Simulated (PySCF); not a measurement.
**BSiH5 (BH2(SiH3)) at 6 levels**

We compute a comparison of 6 runs (BCCD(T)/STO-6G, CCSDT(Q)/STO-6G, CCSDT/STO-6G, QCISD(T)/STO-6G, CCSD(T)/STO-6G, FCI/STO-6G) of BSiH5 (BH2(SiH3)). 

The calculation is run with PySCF 2.14.0.

4 further runs of the same task are left out: 4 set aside as unsound or not needed.

## 1. The molecule

The species is BSiH5 (7 atoms), meant as a singlet with charge 0. As SMILES, `[H]B([H])[SiH3]`. The Si4–H7 distance was set to 3.242 Å, away from the relaxed value. At this shape a bond of the SMILES string is far longer than usual.

Bond lengths: B1–Si4 1.956 Å, B1–H2 1.170 Å, B1–H3 1.170 Å, Si4–H5 1.472 Å, Si4–H6 1.472 Å. Angles: B1–Si4–H5 115.1°, B1–Si4–H6 115.2°, H2–B1–Si4 121.7°, H3–B1–Si4 121.7°, H5–Si4–H6 104.4°, H2–B1–H3 116.6°.

## 2. A single-point energy at BCCD(T)/STO-6G (run 1)

run.py

```python
from pyscf import gto, cc
from pyscf.cc.bccd import bccd_kernel_

mol = gto.M(
    atom='''
B        0.873107       1.634518       1.647795
H        2.042707       1.672888       1.669235
H        0.316787       2.662938       1.593835
Si      -0.100113      -0.062012       1.660235
H       -1.436183      -0.009752       2.274825
H        0.578097      -1.168222       2.354905
H       -0.608990      -1.154610      -1.349820
''',
    verbose=4,
    basis='sto-6g',
    max_memory=1860,
)

mf = mol.RHF()
mf.conv_tol = 1e-10
mf.kernel()
if not mf.converged:
    mf = mf.newton().run(mf.mo_coeff, mf.mo_occ)

mycc = cc.CCSD(mf, frozen=6).run()
mycc = bccd_kernel_(mycc, diis=True)
e_t = mycc.ccsd_t()
energy = mycc.e_tot + e_t
print(f'total energy: {energy:.8f} hartree')
```

On the command line:

```
OMP_NUM_THREADS=1 python run.py
```

What it wrote:

```text
PySCF version 2.14.0

[... 63 lines left out ...]
converged SCF energy = -315.071791029972
[... 12 lines left out ...]
Init t2, MP2 energy = -315.240589600077  E_corr(MP2) -0.16879857010536
[... 14 lines left out ...]
CCSD converged
[... 28 lines left out ...]
CCSD converged
[... 27 lines left out ...]
CCSD converged
[... 21 lines left out ...]
CCSD converged
[... 21 lines left out ...]
CCSD converged
[... 3 lines left out ...]
******** <class 'pyscf.cc.ccsd.CCSD'> ********
CC2 = 0
CCSD nocc = 6, nmo = 13
frozen orbitals 6
max_cycle = 50
direct = 0
conv_tol = 1e-07
conv_tol_normt = 1e-05
diis_space = 6
diis_start_cycle = 0
diis_start_energy_diff = 1e+09
Init E_corr(CCSD) = -0.263638375286959
cycle = 1  E_corr(CCSD) = -0.263638888028443  dE = -5.12741484e-07  norm(t1,t2) = 1.41248e-05
cycle = 2  E_corr(CCSD) = -0.263638016330377  dE = 8.71698066e-07  norm(t1,t2) = 6.46477e-06
cycle = 3  E_corr(CCSD) = -0.263638464912855  dE = -4.48582478e-07  norm(t1,t2) = 6.41176e-06
cycle = 4  E_corr(CCSD) = -0.263638448995381  dE = 1.59174743e-08  norm(t1,t2) = 1.13113e-06
CCSD converged
E(CCSD) = -315.3294047800834  E_corr = -0.2636384489953806
BCC iter:    4  E:    -315.329404780083  dE:    7.833e-08  |t1|:    2.545e-06
CCSD(T) correction = -0.00833351962128445
total energy: -315.33773830 hartree
```

Wall time 1.7 s (1 thread of Arm Neoverse V1, shared host); peak memory 0.12 GiB.

## 3. The energy at CCSDT(Q)/STO-6G (run 2)

job.py

```python
from pyscf import gto, cc

mol = gto.Mole()
mol.atom = '''
B    0.873107   1.634518   1.647795
H    2.042707   1.672888   1.669235
H    0.316787   2.662938   1.593835
Si  -0.100113  -0.062012   1.660235
H   -1.436183  -0.009752   2.274825
H    0.578097  -1.168222   2.354905
H   -0.608990  -1.154610  -1.349820
'''
mol.spin = 0
mol.verbose = 3
mol.max_memory = 1860
mol.basis = 'sto-6g'
mol.build()

mf = mol.RHF()
mf.conv_tol = 1e-10
mf.kernel()
if not mf.converged:
    mf = mf.newton().run(mf.mo_coeff, mf.mo_occ)

mycc = cc.CCSDT(mf, frozen=6)
mycc.kernel()
e_bracket, e_q = mycc.ccsdt_q()
e_final = mycc.e_tot + e_q
print('E = %.10f Eh' % e_final)
```

On the command line:

```
OMP_NUM_THREADS=1 python job.py
```

What it wrote:

```text
converged SCF energy = -315.071791029972
_make_eris_incore_RCCSDT

WARN: A large `blksize` is being used, which may cause large memory consumption
      for storing contraction intermediates. If memory is sufficient, consider using
      `pyscf.cc.rccsdt_highm.RCCSDT` instead.

WARN: A large `blksize_oovv` is being used, which may cause large memory consumption
      for storing contraction intermediates. If memory is sufficient, consider using
      `pyscf.cc.rccsdt_highm.RCCSDT` instead.

WARN: A large `blksize_oooo` is being used, which may cause large memory consumption
      for storing contraction intermediates. If memory is sufficient, consider using
      `pyscf.cc.rccsdt_highm.RCCSDT` instead.

RCCSDT converged
E(RCCSDT) = -315.3368809269251   E_corr = -0.2650898969531004
E_corr(same-spin) = -0.00473992185418137
E_corr(oppo-spin) = -0.260349975098919
_make_eris_incore_RCCSDT
E = -315.3367702762 Eh
```

Run time: 2.3 s. Hardware: 1 thread of Arm Neoverse V1, shared host; peak memory 0.12 GiB.

Runs 3 to 4 aren't shown in full; the table further down has their settings and results.

## 4. The energy at CCSD(T)/STO-6G (run 5)

input.py

```python
from pyscf import gto, scf, cc

system = gto.M(
    atom='''
B        0.873107       1.634518       1.647795
H        2.042707       1.672888       1.669235
H        0.316787       2.662938       1.593835
Si      -0.100113      -0.062012       1.660235
H       -1.436183      -0.009752       2.274825
H        0.578097      -1.168222       2.354905
H       -0.608990      -1.154610      -1.349820
''',
    verbose=4,
    basis='sto-6g',
    charge=0,
    spin=0,
    max_memory=1860,
)

mf = scf.RHF(system)
mf.conv_tol = 1e-10
mf.kernel()
if not mf.converged:
    mf = mf.newton().run(mf.mo_coeff, mf.mo_occ)

mycc = cc.CCSD(mf, frozen=6)
mycc.kernel()
e_t = mycc.ccsd_t()
e_tot = mycc.e_tot + e_t
print('E = %.10f Eh' % e_tot)
```

On the command line:

```
OMP_NUM_THREADS=1 python input.py
```

What it wrote:

```text
PySCF version 2.14.0

[... 63 lines left out ...]
converged SCF energy = -315.071791029972
[... 12 lines left out ...]
Init t2, MP2 energy = -315.240589600077  E_corr(MP2) -0.16879857010536
[... 14 lines left out ...]
CCSD converged
[... 2 lines left out ...]
E = -315.3386241951 Eh
```

Run time: 1.1 s. Hardware: 1 thread of Arm Neoverse V1, shared host; peak memory 0.1 GiB.

## 5. A single-point energy at FCI/STO-6G (run 6)

calc.py

```python
from pyscf import gto, scf, mcscf
from pyscf import fci

mol = gto.M(
    atom='''
B        0.873107       1.634518       1.647795
H        2.042707       1.672888       1.669235
H        0.316787       2.662938       1.593835
Si      -0.100113      -0.062012       1.660235
H       -1.436183      -0.009752       2.274825
H        0.578097      -1.168222       2.354905
H       -0.608990      -1.154610      -1.349820
''',
    charge=0,
    basis='sto-6g',
    verbose=3,
    max_memory=1860,
)

mf = scf.RHF(mol)
mf.conv_tol = 1e-10
mf.kernel()
if not mf.converged:
    mf = mf.newton().run(mf.mo_coeff, mf.mo_occ)

cas = mcscf.CASCI(mf, mf.mo_coeff.shape[-1] - 6, (mol.nelec[0] - 6, mol.nelec[1] - 6))  # full CI above the frozen core
cas.fcisolver = fci.direct_spin0.FCI(mol)  # even spin states alone
cas.kernel()
print('<S^2> = %.4f' % cas.fcisolver.spin_square(cas.ci, cas.ncas, cas.nelecas)[0])
etot = cas.e_tot
print('Final energy', etot)
```

On the command line:

```
OMP_NUM_THREADS=1 python calc.py
```

What it wrote:

```text
converged SCF energy = -315.071791029972
CASCI E = -315.336913255444  E(CI) = -23.1487150270520  S^2 = 0.0000000
<S^2> = 0.0000
Final energy -315.33691325544385
```

It took 61 s on 1 thread of Arm Neoverse V1, shared host; peak memory 0.76 GiB.

## 6. Overview of the runs

```tsv
run	level	energy (Eh)	correlation energy (mEh)	wall time
1	BCCD(T)/STO-6G	-315.337738	-265.9	1.7 s
2	CCSDT(Q)/STO-6G	-315.336770	-265.0	2.3 s
3	CCSDT/STO-6G	-315.336881	-265.1	1.9 s
4	QCISD(T)/STO-6G	-315.338106	-266.3	1.3 s
5	CCSD(T)/STO-6G	-315.338624	-266.8	1.1 s
6	FCI/STO-6G	-315.336913	-265.1	61 s
```

## 7. Summary of results

| quantity | value |
| --- | --- |
| run 6: total energy | -315.33691 Eh |
| run 6: dipole moment (Hartree–Fock density) | 1.85 D |
| run 6: HOMO energy (Hartree–Fock orbitals) | -4.19 eV |
| run 6: LUMO energy (Hartree–Fock orbitals) | 1.88 eV |
| run 6: HOMO–LUMO gap (Hartree–Fock orbitals) | 6.07 eV |
| run 6: correlation energy (6 core orbitals frozen) | -265.1 mEh |

What this shows: Against full CI in this basis: BCCD(T) -0.8 mEh; CCSDT(Q) +0.1 mEh; CCSDT +0.0 mEh; QCISD(T) -1.2 mEh; CCSD(T) -1.7 mEh. In runs 4, 5 the T1 diagnostic is large, so a single reference may not serve. In runs 1, 2, 3, 4, 5, 6 the basis is minimal, so the values are rough. All runs together took 69 s, the longest 61 s.
